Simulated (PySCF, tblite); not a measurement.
# C₂H₃−: changes of charge

Wanted: changes of charge for C₂H₃− (`[CH-]=C`).

Computed with tblite 0.8.0 and PySCF 2.14.0 and routines of our own; the level stands in each step. Atoms count from 0.

### Step 1. The system as given

5 atoms, charge -1, multiplicity 1; geometry from: start built from the parent or by distance geometry.

### Step 2. Geometry optimisation with GFN2-xTB

Job settings and geometry (Å):

```
{"job": {"kind": "relax", "xc": "GFN2-xTB", "basis": "xTB"}, "charge": -1, "multiplicity": 1}
C      0.810900    -0.509600     0.017500
C     -0.460900    -0.025700    -0.042100
H      1.618500     0.227800     0.073300
H     -0.655300     1.065800    -0.026900
H     -1.296000    -0.752600    -0.056100
```

Command:

```bash
OMP_NUM_THREADS=1 python redox_run.py task.json out
```

This one command runs all jobs of the session in turn.

The log of the run:

```text
step      E/eV     max force
  0    -158.63878    2.624
  1    -158.76529    1.936
  2    -158.82189    0.681
  3    -158.84513    0.325
  4    -158.85199    0.286
  5    -158.85629    0.117
  6    -158.85670    0.067
  7    -158.85690    0.058
  8    -158.85702    0.035
  9    -158.85709    0.020
 10    -158.85710    0.012
 11    -158.85711    0.008
```

Along the way:

```csv
step,energy from step 0 (eV),largest force (eV/Å)
0,0.0000,2.6240
1,-0.1265,1.9362
2,-0.1831,0.6805
3,-0.2064,0.3254
4,-0.2132,0.2857
5,-0.2175,0.1174
6,-0.2179,0.0672
7,-0.2181,0.0579
8,-0.2182,0.0352
9,-0.2183,0.0201
10,-0.2183,0.0117
11,-0.2183,0.0081
```

Distances of close pairs at the start and the end, largest changes first:

```csv
bond,before (Å),after (Å),change (Å)
C0–H2,1.095,1.160,+0.065
C1–H3,1.109,1.141,+0.032
C0–C1,1.362,1.332,-0.030
C1–H4,1.107,1.106,-0.001
```

The final coordinates are the input of the step that follows.

### Step 3. Harmonic vibrations with GFN2-xTB

Job settings and geometry (Å):

```
{"job": {"kind": "ir", "xc": "GFN2-xTB", "basis": "xTB"}, "charge": -1, "multiplicity": 1}
C      0.816496    -0.582001     0.022969
C     -0.398605    -0.039079    -0.024796
H      1.615144     0.258098     0.064576
H     -0.721433     1.055100    -0.030281
H     -1.294357    -0.686414    -0.066838
```

The log of the run:

```text
mode    cm-1     km/mol
  1     840.6      0.63
  2     924.9      9.90
  3    1068.4      5.92
  4    1245.0     21.02
  5    1460.3     35.77
  6    1535.4    237.08
  7    2153.4    911.84
  8    2322.2   1028.26
  9    2749.6    354.12
ZPE 85.532  H(298)-E 95.893  G(298)-E 27.960 kJ/mol  S 227.85 J/(mol K)
```

The strongest bands and the atoms that carry them (share of the mass-weighted mode):

```csv
cm⁻¹,km/mol,atoms
925,9.9,"H3 32 %, H2 31 %, H4 27 %"
1068,5.9,"H2 54 %, H4 27 %, H3 13 %"
1245,21.0,"H2 52 %, C0 17 %, C1 16 %"
1460,35.8,"C0 31 %, H3 30 %, H4 29 %"
1535,237.1,"C1 44 %, H4 18 %, H3 17 %, C0 17 %"
2153,911.8,"H2 53 %, H3 38 %"
2322,1028.3,"H3 53 %, H2 37 %"
2750,354.1,H4 91 %
```

### Step 4. Geometry optimisation at PBE0-D3(BJ)/ma-def2-SVP

Job settings and geometry (Å):

```
{"job": {"xc": "PBE0", "basis": "ma-def2-SVP", "d3": "d3bj", "grid": 1, "kind": "geom"}, "charge": -1, "multiplicity": 1}
C      0.816496    -0.582001     0.022969
C     -0.398605    -0.039079    -0.024796
H      1.615144     0.258098     0.064576
H     -0.721433     1.055100    -0.030281
H     -1.294357    -0.686414    -0.066838
```

The log of the run:

```text
step   0  E = -77.76364680  max force = 0.038631
step   1  E = -77.76337754  max force = 0.011133
step   2  E = -77.76523168  max force = 0.010808
step   3  E = -77.76552396  max force = 0.004302
step   4  E = -77.76550106  max force = 0.005086
step   5  E = -77.76557980  max force = 0.000801
step   6  E = -77.76558505  max force = 0.000326
optimisation converged
```

Run time: 3.3 s. Hardware: 1 thread of Arm Neoverse V1, shared host.

The steps of the relaxation: (the energy doesn't fall at every step)

```csv
step,energy from step 0 (eV),largest force component (eV/Å)
0,0.0000,1.9865
1,0.0073,0.5725
2,-0.0431,0.5558
3,-0.0511,0.2212
4,-0.0505,0.2615
5,-0.0526,0.0412
6,-0.0527,0.0168
```

Distances of close pairs at the start and the end, largest changes first:

```csv
bond,before (Å),after (Å),change (Å)
C0–H2,1.160,1.123,-0.037
C0–C1,1.332,1.358,+0.026
C1–H3,1.141,1.120,-0.021
C1–H4,1.106,1.108,+0.002
```

The final coordinates are the input of the step that follows.

```csv
at the end point,value
point group (found at 0.08 Å tolerance),Cs
"rotational constants (GHz, main isotopes)","185.8, 32.473, 27.643"
```

### Step 5. Harmonic vibrations (C2H3−): PBE0-D3(BJ)/ma-def2-SVP

Job settings and geometry (Å):

```
{"job": {"xc": "PBE0", "basis": "ma-def2-SVP", "d3": "d3bj", "grid": 2, "kind": "hessian"}, "charge": -1, "multiplicity": 1}
C      0.844225    -0.538051     0.177900
C     -0.403307    -0.009427     0.085412
H      1.544265     0.117044    -0.406392
H     -0.692127     0.916680    -0.473587
H     -1.274880    -0.480044     0.582272
```

The log of the run:

```text
coarse grid: 4032 points
cycle   1  E = -77.6621421223  dE = -3.195e-04  |g| = 4.855e-01  |ddm| = 2.205e+00
cycle   2  E = -77.4702112004  dE =  1.919e-01  |g| = 8.788e-01  |ddm| = 2.825e+00
cycle   3  E = -77.7509487158  dE = -2.807e-01  |g| = 8.294e-02  |ddm| = 2.127e+00
cycle   4  E = -77.7517809727  dE = -8.323e-04  |g| = 6.929e-02  |ddm| = 2.433e-01
cycle   5  E = -77.7530962219  dE = -1.315e-03  |g| = 3.530e-03  |ddm| = 1.000e-01
cycle   6  E = -77.7531020025  dE = -5.781e-06  |g| = 9.249e-04  |ddm| = 3.699e-02
final grid: 38536 points
cycle   7  E = -77.7655901568  dE = -3.756e-06  |g| = 3.712e-03  |ddm| = 1.572e-02
cycle   8  E = -77.7655869022  dE =  3.255e-06  |g| = 4.941e-03  |ddm| = 1.427e-02
cycle   9  E = -77.7655945416  dE = -7.639e-06  |g| = 1.734e-04  |ddm| = 8.781e-03
cycle  10  E = -77.7655945466  dE = -5.013e-09  |g| = 1.089e-04  |ddm| = 4.275e-04
cycle  11  E = -77.7655945501  dE = -3.413e-09  |g| = 2.640e-05  |ddm| = 3.588e-04
cycle  12  E = -77.7655945503  dE = -2.555e-10  |g| = 2.331e-06  |ddm| = 1.460e-04
cycle  13  E = -77.7655945503  dE = -4.121e-12  |g| = 3.804e-07  |ddm| = 5.501e-05
converged SCF energy = -77.7655945503

mode    cm-1
  1     867.4
  2     924.6
  3    1081.2
  4    1204.3
  5    1387.6
  6    1550.4
  7    2818.3
  8    2890.5
  9    3007.2
ZPE 94.096  H(298)-E 104.446  G(298)-E 36.494 kJ/mol  S 227.91 J/(mol K)
```

Wall time 7.5 s (1 thread of Arm Neoverse V1, shared host).

Zero-point energy 94.10 kJ/mol (xTB gave 85.53).

### Step 6. Single point (C2H3−): B3LYP-D3(BJ)/ma-def2-TZVP

Geometry: PBE0-D3(BJ)/ma-def2-SVP.

Job settings and geometry (Å):

```
{"job": {"kind": "sp", "xc": "B3LYP", "basis": "ma-def2-TZVP", "d3": "d3bj", "grid": 2}, "charge": -1, "multiplicity": 1}
C      0.844225    -0.538051     0.177900
C     -0.403307    -0.009427     0.085412
H      1.544265     0.117044    -0.406392
H     -0.692127     0.916680    -0.473587
H     -1.274880    -0.480044     0.582272
```

The log of the run:

```text
coarse grid: 4032 points
cycle   1  E = -77.8552044016  dE =  2.140e-02  |g| = 5.546e-01  |ddm| = 1.577e+00
cycle   2  E = -76.7676103648  dE =  1.088e+00  |g| = 1.473e+00  |ddm| = 8.905e+00
cycle   3  E = -77.9383647762  dE = -1.171e+00  |g| = 2.859e-01  |ddm| = 8.733e+00
cycle   4  E = -77.9609753766  dE = -2.261e-02  |g| = 1.433e-01  |ddm| = 5.105e-01
cycle   5  E = -77.9669836052  dE = -6.008e-03  |g| = 1.418e-02  |ddm| = 3.888e-01
cycle   6  E = -77.9670414756  dE = -5.787e-05  |g| = 3.093e-03  |ddm| = 5.319e-02
cycle   7  E = -77.9670454055  dE = -3.930e-06  |g| = 6.142e-04  |ddm| = 3.453e-02
final grid: 38536 points
cycle   8  E = -77.9642795624  dE = -9.131e-06  |g| = 3.038e-03  |ddm| = 3.951e-02
cycle   9  E = -77.9642759110  dE =  3.651e-06  |g| = 4.556e-03  |ddm| = 1.419e-02
cycle  10  E = -77.9642821056  dE = -6.195e-06  |g| = 3.419e-04  |ddm| = 7.587e-03
cycle  11  E = -77.9642821206  dE = -1.505e-08  |g| = 2.728e-04  |ddm| = 8.279e-04
cycle  12  E = -77.9642821409  dE = -2.028e-08  |g| = 2.320e-05  |ddm| = 6.442e-04
cycle  13  E = -77.9642821411  dE = -1.607e-10  |g| = 5.066e-06  |ddm| = 2.388e-04
converged SCF energy = -77.9642821411
```

Wall time 0.82 s (1 thread of Arm Neoverse V1, shared host).

### Step 7. Single point (C2H3 radical): B3LYP-D3(BJ)/ma-def2-TZVP

Geometry: PBE0-D3(BJ)/ma-def2-SVP, that of another charge or spin state.

Job settings and geometry (Å):

```
{"job": {"kind": "sp", "xc": "B3LYP", "basis": "ma-def2-TZVP", "d3": "d3bj", "grid": 2}, "charge": 0, "multiplicity": 2}
C      0.844225    -0.538051     0.177900
C     -0.403307    -0.009427     0.085412
H      1.544265     0.117044    -0.406392
H     -0.692127     0.916680    -0.473587
H     -1.274880    -0.480044     0.582272
```

The log of the run:

```text
final grid: 38536 points
cycle   1  E = -77.7634847679  dE =  8.554e-02  |g| = 5.365e-01  |ddm| = 8.059e-01
cycle   2  E = -77.4939359434  dE =  2.695e-01  |g| = 8.068e-01  |ddm| = 1.224e+00
cycle   3  E = -77.9126763873  dE = -4.187e-01  |g| = 1.056e-01  |ddm| = 9.871e-01
cycle   4  E = -77.9176202778  dE = -4.944e-03  |g| = 4.882e-02  |ddm| = 8.957e-02
cycle   5  E = -77.9189620264  dE = -1.342e-03  |g| = 5.168e-03  |ddm| = 3.377e-02
cycle   6  E = -77.9190043005  dE = -4.227e-05  |g| = 2.306e-03  |ddm| = 7.540e-03
cycle   7  E = -77.9190265197  dE = -2.222e-05  |g| = 1.141e-03  |ddm| = 6.412e-03
cycle   8  E = -77.9190340475  dE = -7.528e-06  |g| = 4.848e-04  |ddm| = 4.814e-03
cycle   9  E = -77.9190348682  dE = -8.207e-07  |g| = 1.657e-04  |ddm| = 1.678e-03
cycle  10  E = -77.9190349294  dE = -6.113e-08  |g| = 4.178e-05  |ddm| = 4.715e-04
cycle  11  E = -77.9190349319  dE = -2.579e-09  |g| = 1.499e-05  |ddm| = 8.285e-05
converged SCF energy = -77.9190349319
```

Wall time 1.8 s (1 thread of Arm Neoverse V1, shared host).

### Step 8. Optimising the geometry at PBE0-D3(BJ)/ma-def2-SVP

This step treats C2H3 radical, labelled `[CH]=C` (the label fixes atoms and charge, not where charge and spin sit).

Job settings and geometry (Å):

```
{"job": {"xc": "PBE0", "basis": "ma-def2-SVP", "d3": "d3bj", "grid": 1, "kind": "geom"}, "charge": 0, "multiplicity": 2}
C      0.784670    -0.357613     0.068906
C     -0.444377     0.026835     0.063756
H      1.725004    -0.058192    -0.331659
H     -0.810999     0.914345    -0.461008
H     -1.218878    -0.513468     0.591240
```

The log of the run:

```text
step   0  E = -77.74584607  max force = 0.024118
step   1  E = -77.74736147  max force = 0.002612
step   2  E = -77.74736793  max force = 0.000104
optimisation converged
```

Run time: 2 s. Hardware: 1 thread of Arm Neoverse V1, shared host.

Along the way:

```csv
step,energy from step 0 (eV),largest force component (eV/Å)
0,0.0000,1.2402
1,-0.0412,0.1343
2,-0.0414,0.0053
```

Distances of close pairs at the start and the end, largest changes first:

```csv
bond,before (Å),after (Å),change (Å)
C0–H2,1.065,1.090,+0.025
C0–C1,1.288,1.312,+0.024
C1–H4,1.082,1.097,+0.016
C1–H3,1.094,1.102,+0.008
```

The final coordinates are the input of the step that follows.

```csv
at the end point,value
point group (found at 0.08 Å tolerance),Cs
"rotational constants (GHz, main isotopes)","232.3, 32.307, 28.363"
dipole moment (D),0.74
⟨S²⟩,0.766
```

### Step 9. Harmonic vibrations (C2H3 radical, [CH]=C): PBE0-D3(BJ)/ma-def2-SVP

Job settings and geometry (Å):

```
{"job": {"xc": "PBE0", "basis": "ma-def2-SVP", "d3": "d3bj", "grid": 2, "kind": "hessian"}, "charge": 0, "multiplicity": 2}
C      0.787991    -0.368607     0.072996
C     -0.463211     0.025471     0.069568
H      1.744131    -0.050632    -0.343229
H     -0.785611     0.928584    -0.473834
H     -1.247855    -0.522905     0.605906
```

The log of the run:

```text
coarse grid: 4032 points
cycle   1  E = -77.7178646444  dE =  1.700e-02  |g| = 1.525e-01  |ddm| = 1.607e+00
cycle   2  E = -77.7218965911  dE = -4.032e-03  |g| = 1.490e-01  |ddm| = 3.059e-01
cycle   3  E = -77.7337584804  dE = -1.186e-02  |g| = 3.464e-02  |ddm| = 1.609e-01
cycle   4  E = -77.7343408595  dE = -5.824e-04  |g| = 2.180e-02  |ddm| = 5.519e-02
cycle   5  E = -77.7347178970  dE = -3.770e-04  |g| = 4.053e-03  |ddm| = 2.502e-02
cycle   6  E = -77.7347813869  dE = -6.349e-05  |g| = 2.384e-03  |ddm| = 1.276e-02
cycle   7  E = -77.7348167200  dE = -3.533e-05  |g| = 8.667e-04  |ddm| = 1.377e-02
cycle   8  E = -77.7348213488  dE = -4.629e-06  |g| = 2.016e-04  |ddm| = 6.093e-03
final grid: 38536 points
cycle   9  E = -77.7473660604  dE = -6.289e-06  |g| = 2.377e-03  |ddm| = 8.241e-03
cycle  10  E = -77.7473660832  dE = -2.283e-08  |g| = 2.451e-03  |ddm| = 4.744e-03
cycle  11  E = -77.7473694048  dE = -3.322e-06  |g| = 3.443e-04  |ddm| = 2.390e-03
cycle  12  E = -77.7473694725  dE = -6.765e-08  |g| = 6.749e-05  |ddm| = 3.614e-04
cycle  13  E = -77.7473694775  dE = -5.021e-09  |g| = 2.046e-05  |ddm| = 1.046e-04
cycle  14  E = -77.7473694788  dE = -1.286e-09  |g| = 9.402e-06  |ddm| = 7.072e-05
cycle  15  E = -77.7473694792  dE = -4.370e-10  |g| = 4.552e-06  |ddm| = 4.130e-05
cycle  16  E = -77.7473694793  dE = -1.248e-10  |g| = 1.611e-06  |ddm| = 2.647e-05
cycle  17  E = -77.7473694793  dE = -1.423e-11  |g| = 2.801e-07  |ddm| = 1.095e-05
converged SCF energy = -77.7473694793

mode    cm-1
  1     700.3
  2     834.5
  3     916.9
  4    1027.9
  5    1360.6
  6    1675.3
  7    3085.8
  8    3192.4
  9    3279.5
ZPE 96.139  H(298)-E 106.780  G(298)-E 37.031 kJ/mol  S 233.94 J/(mol K)
```

Wall time 14 s (1 thread of Arm Neoverse V1, shared host); peak memory 0.67 GiB.

Zero-point energy 96.14 kJ/mol (xTB gave 92.39).

### Step 10. Single point (C2H3−): B3LYP-D3(BJ)/ma-def2-TZVP

Geometry: PBE0-D3(BJ)/ma-def2-SVP, that of another charge or spin state.

Job settings and geometry (Å):

```
{"job": {"kind": "sp", "xc": "B3LYP", "basis": "ma-def2-TZVP", "d3": "d3bj", "grid": 2}, "charge": -1, "multiplicity": 1}
C      0.787991    -0.368607     0.072996
C     -0.463211     0.025471     0.069568
H      1.744131    -0.050632    -0.343229
H     -0.785611     0.928584    -0.473834
H     -1.247855    -0.522905     0.605906
```

The log of the run:

```text
coarse grid: 4032 points
cycle   1  E = -77.8161121295  dE =  1.309e-01  |g| = 6.141e-01  |ddm| = 1.638e+00
cycle   2  E = -76.7279749397  dE =  1.088e+00  |g| = 1.496e+00  |ddm| = 6.802e+01
cycle   3  E = -77.9167090275  dE = -1.189e+00  |g| = 2.958e-01  |ddm| = 6.771e+01
cycle   4  E = -77.9415837834  dE = -2.487e-02  |g| = 1.697e-01  |ddm| = 7.519e-01
cycle   5  E = -77.9497668676  dE = -8.183e-03  |g| = 1.724e-02  |ddm| = 5.704e-01
cycle   6  E = -77.9498607745  dE = -9.391e-05  |g| = 5.375e-03  |ddm| = 1.257e-01
cycle   7  E = -77.9498711239  dE = -1.035e-05  |g| = 1.743e-03  |ddm| = 2.766e-02
cycle   8  E = -77.9498723025  dE = -1.179e-06  |g| = 5.318e-04  |ddm| = 1.193e-02
final grid: 38536 points
cycle   9  E = -77.9474648320  dE = -1.346e-05  |g| = 2.645e-03  |ddm| = 1.818e-01
cycle  10  E = -77.9474624540  dE =  2.378e-06  |g| = 3.882e-03  |ddm| = 5.193e-02
cycle  11  E = -77.9474664896  dE = -4.036e-06  |g| = 3.436e-04  |ddm| = 5.910e-03
cycle  12  E = -77.9474664992  dE = -9.647e-09  |g| = 2.783e-04  |ddm| = 4.387e-03
cycle  13  E = -77.9474665237  dE = -2.448e-08  |g| = 3.446e-05  |ddm| = 2.580e-03
cycle  14  E = -77.9474665243  dE = -5.920e-10  |g| = 9.408e-06  |ddm| = 1.515e-03
converged SCF energy = -77.9474665243
```

Wall time 0.81 s (1 thread of Arm Neoverse V1, shared host).

### Step 11. Single point (C₂H₃ radical, [CH]=C): B3LYP-D3(BJ)/ma-def2-TZVP

Geometry: PBE0-D3(BJ)/ma-def2-SVP.

Job settings and geometry (Å):

```
{"job": {"kind": "sp", "xc": "B3LYP", "basis": "ma-def2-TZVP", "d3": "d3bj", "grid": 2}, "charge": 0, "multiplicity": 2}
C      0.787991    -0.368607     0.072996
C     -0.463211     0.025471     0.069568
H      1.744131    -0.050632    -0.343229
H     -0.785611     0.928584    -0.473834
H     -1.247855    -0.522905     0.605906
```

The log of the run:

```text
final grid: 38536 points
cycle   1  E = -77.8306194887  dE =  4.454e-02  |g| = 4.523e-01  |ddm| = 1.191e+00
cycle   2  E = -77.6714707018  dE =  1.591e-01  |g| = 6.562e-01  |ddm| = 9.210e-01
cycle   3  E = -77.9357954822  dE = -2.643e-01  |g| = 8.765e-02  |ddm| = 7.076e-01
cycle   4  E = -77.9394191915  dE = -3.624e-03  |g| = 3.360e-02  |ddm| = 7.302e-02
cycle   5  E = -77.9400581807  dE = -6.390e-04  |g| = 3.737e-03  |ddm| = 2.333e-02
cycle   6  E = -77.9400812101  dE = -2.303e-05  |g| = 1.645e-03  |ddm| = 5.718e-03
cycle   7  E = -77.9400927934  dE = -1.158e-05  |g| = 7.610e-04  |ddm| = 4.915e-03
cycle   8  E = -77.9400956175  dE = -2.824e-06  |g| = 3.042e-04  |ddm| = 2.874e-03
cycle   9  E = -77.9400958756  dE = -2.582e-07  |g| = 6.911e-05  |ddm| = 9.460e-04
cycle  10  E = -77.9400958860  dE = -1.038e-08  |g| = 1.457e-05  |ddm| = 1.932e-04
cycle  11  E = -77.9400958863  dE = -2.809e-10  |g| = 3.282e-06  |ddm| = 3.090e-05
converged SCF energy = -77.9400958863
```

Run time: 1.8 s. Hardware: 1 thread of Arm Neoverse V1, shared host.

(Part 1 of 3 ends here.)
